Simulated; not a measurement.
A nudged elastic band was laid between two geometries of H4Si + H5NSi (12 atoms, charge 0, multiplicity 1).

The calculation used RKS r2SCAN-D4/def2-SVP.

```
movable images  : 5
climbing image  : yes
spring          : 5.0 eV/Å²
optimiser       : quadratic models (default)
start path      : through a guess of the saddle point
force threshold : 0.05 eV/Å
iteration limit : 60
end points      : relaxed
```

First end point:

```xyz
12
Properties=species:S:1:pos:R:3
Si 0.379 0.141 -0.204
H 0.725 -0.364 1.155
H 1.661 0.352 -0.951
H -0.326 1.452 -0.126
H -0.427 -0.861 -0.958
N -2.285 -0.371 1.407
H -2.925 -0.738 0.708
Si -2.681 1.135 2.189
H -3.807 1.081 3.182
H -1.466 1.607 2.916
H -3.068 2.102 1.121
H -1.921 -1.136 1.969
```

Last end point:

```xyz
12
Properties=species:S:1:pos:R:3
Si -0.489 0.444 -0.413
H -0.414 -2.083 2.713
H 0.599 1.103 0.367
H -0.738 1.261 -1.645
H -0.061 -0.918 -0.857
N -1.879 0.302 0.633
H -2.592 -0.356 0.319
Si -2.358 1.331 1.959
H -3.042 0.513 3.006
H -1.122 1.954 2.513
H -3.299 2.427 1.562
H -0.745 -1.578 2.250
```

Task: What changes between the two ends?

Result: Bonds broken: Si1–H2, N6–H12. Bonds formed: Si1–N6, H2–H12. H4Si + H5NSi becomes H2 + H7NSi2.

Task: Give the energies along the band, and the barrier.

Result: The run converged. The highest image is number 2 of 0 to 6, 41.9 kcal/mol above the first end and 45.6 kcal/mol above the last; the last end lies 3.6 kcal/mol below the first. Neighbouring images differ by up to 1.5 eV, so the band resolves the path poorly. A vibrational analysis at the climbing image gives one clearly imaginary mode, 1235i cm⁻¹: a first-order saddle point. The orbitals stay closed-shell, which can raise the energy where a bond breaks towards radicals; this wasn't checked here.

```tsv
image	path coordinate (Å)	energy (kcal/mol)	Si1–H2 (Å)	N6–H12 (Å)	Si1–N6 (Å)
0	0.00	0.0	1.49	1.02	3.15
1	1.65	8.4	1.49	1.01	2.93
2	3.30	41.9	1.82	1.20	1.94
3	4.12	8.7	2.41	1.89	1.78
4	4.95	-2.3	3.13	2.45	1.75
5	5.77	-3.5	3.69	2.72	1.75
6	6.59	-3.6	4.02	2.73	1.75
```

Task: What is the geometry of the highest image?

Result: 
```xyz
12
Properties=species:S:1:pos:R:3
Si -0.348 0.070 -0.061
H 0.067 -1.161 1.219
H 0.797 0.881 0.449
H -1.076 1.087 -0.938
H -0.067 -1.013 -1.051
N -1.867 -0.104 1.129
H -2.632 -0.600 0.659
Si -2.403 1.260 2.155
H -3.515 0.795 3.031
H -1.215 1.641 2.966
H -2.858 2.408 1.324
H -1.022 -0.863 1.523
```

The band took 26 iterations and of the order of 11 core-minutes.

The run took 2.9 min on 4 threads of Arm Neoverse V2, on a shared host, peak memory 0.15 GiB.
